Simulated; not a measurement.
## Structure relaxation of SrPd

The calculation used DFT PBE, scalar-relativistic, plane waves, PAW.

The start puts SrPd on the CoSn structure type (P6/mmm, No. 191), with Sr in place of Co, Pd in place of Sn, at a guessed volume.

The final relaxation ran on this input, with the default PAW datasets:

```yaml
crystal:
  lattice:
    - [7.7467050711, 0.0, 0.0]
    - [-3.8733525355, 6.7088433872, 0.0]
    - [0.0, 0.0, 4.0490251783]
  atoms:
    - { symbol: Sr, position: [0.5, 0.0, 0.0] }
    - { symbol: Sr, position: [0.5, 0.5, 0.0] }
    - { symbol: Sr, position: [0.0, 0.5, 0.0] }
    - { symbol: Pd, position: [0.0, 0.0, 0.0] }
    - { symbol: Pd, position: [0.3333333333, 0.6666666667, 0.5] }
    - { symbol: Pd, position: [0.6666666667, 0.3333333333, 0.5] }
basis:
  ecutwfc: 420
kpoints:
  mp_grid: { grid: [6, 6, 10] }
hamiltonian:
  xc: pbe
scf:
  occupations: { method: gaussian, width: 0.1 }
output:
  forces: true
  stress: true
  eigenvalues: true
  write_density: true
  write_potential: true
  elf: true
  volumetric_format: npy
relax:
  adjacent_minimum: "off"
  f_tol: 0.01
  max_steps: 80
  cell: { stress_tol: 0.05 }
```

Launched as:

```bash
dft run input.yaml --threads 1 --pin off --max-ram 2560MiB --backend cpu --events-out ev --progress --plain --runs-dir out
```

The run took 2.1 min on 1 thread of Intel(R) Xeon(R) Platinum 8259CL CPU @ 2.50GHz (Skylake/Cascade Lake), with other jobs on the host, peak memory 0.7 GiB.

The program printed at the end:

```
SCF converged after 6 iterations
Free energy (F): -31551.473745 eV
Harris-Foulkes:  -31551.473745 eV  (|F-HF|=2.91e-11)
Internal energy: -31551.459763 eV  (E = F + TS)
E sigma→0 (E₀):  -31551.466754 eV
Entropy (-TS):   -0.013982 eV (-2.330 meV/atom)
Fermi energy:    7.359359 eV
--- Per-component energies (eV) ---
  E_band       = -1375.296390
  E_kinetic    = 2288.217151
  E_local      = -11905.757918  (includes V_loc(G=0)·N_el)
  E_nonlocal   = 1260.729236
  E_hartree    = 4609.879076
  E_xc         = -1023.082443
  E_vxc        = -1116.387881  (∫ρ·V_xc dr)
  E_paw        = -19340.734343  (= ΣΔE_a)
  E_vpaw       = -1121.855499  (= ΣTr[D̂ρ^β])
  E_aug_tail   = 0.000619  (compensation charges beyond the density's cutoff)
  E_ewald      = -7440.711141
  E_smearing   = -0.013982  (= −TS)
  E_closure    = 0.000000  (closes the sum)
  Σ components = -31551.473745   (vs F -31551.473745, Δ=0.00e0)
--- Forces (eV/Å), atoms counted from 1 ---
  atom   1  Sr     0.00000000     0.00000000     0.00000000
  atom   2  Sr     0.00000000     0.00000000     0.00000000
  atom   3  Sr     0.00000000     0.00000000     0.00000000
  atom   4  Pd     0.00000000     0.00000000     0.00000000
  atom   5  Pd     0.00000000     0.00000000     0.00000000
  atom   6  Pd     0.00000000     0.00000000     0.00000000
  max |Σ_I F_I| component: 8.94e-30 eV/Å
--- Stress (GPa, compression-positive) ---
        0.015565       0.000000       0.000000
        0.000000       0.015565       0.000000
        0.000000       0.000000       0.030803
  P = ⅓ Tr σ = 0.0206 GPa (0.206 kbar)
--- Relaxed structure (4 steps of the walk, 4 accepted, 1 SCFs on fresh bases) ---
  F+E_penalty+E_count = -31551.47374515 eV   max|allowed force component| = 1.156e-18 eV/Å   (the final SCF, on the basis selected at the relaxed cell)
  cell:  # Å, volume = 210.6295 Å³
    - [7.790839, 0.000000, 0.000000]
    - [-3.895419, 6.747064, 0.000000]
    - [0.000000, 0.000000, 4.007007]
  atoms:
    - { symbol: Sr, position: [0.500000, 0.000000, 0.000000] }
    - { symbol: Sr, position: [0.500000, 0.500000, 0.000000] }
    - { symbol: Sr, position: [0.000000, 0.500000, 0.0] }
    - { symbol: Pd, position: [0.000000, 0.000000, 0.000000] }
    - { symbol: Pd, position: [0.333333, 0.666667, 0.5] }
    - { symbol: Pd, position: [0.666667, 0.333333, 0.5] }
```

Absolute energies hang on the potentials; compare differences alone.

The result has space group P6/mmm (No. 191). Sr is coordinated by 4 Pd at 3.01 Å; around Pd on Wyckoff site a (1 atom of the primitive cell) lie 6 Sr at 3.90 Å and 2 Pd at 4.01 Å; around Pd on Wyckoff site d (2 atoms of the primitive cell) lie 6 Sr at 3.01 Å.

Against the elements it lies at -0.04 eV/atom. Formation energies are uncorrected and refer to the elements' standard structures at the same level.

The k mesh leaves about 4 meV/atom of noise in metals.

A structure relaxed within its symmetry needn't be a true minimum.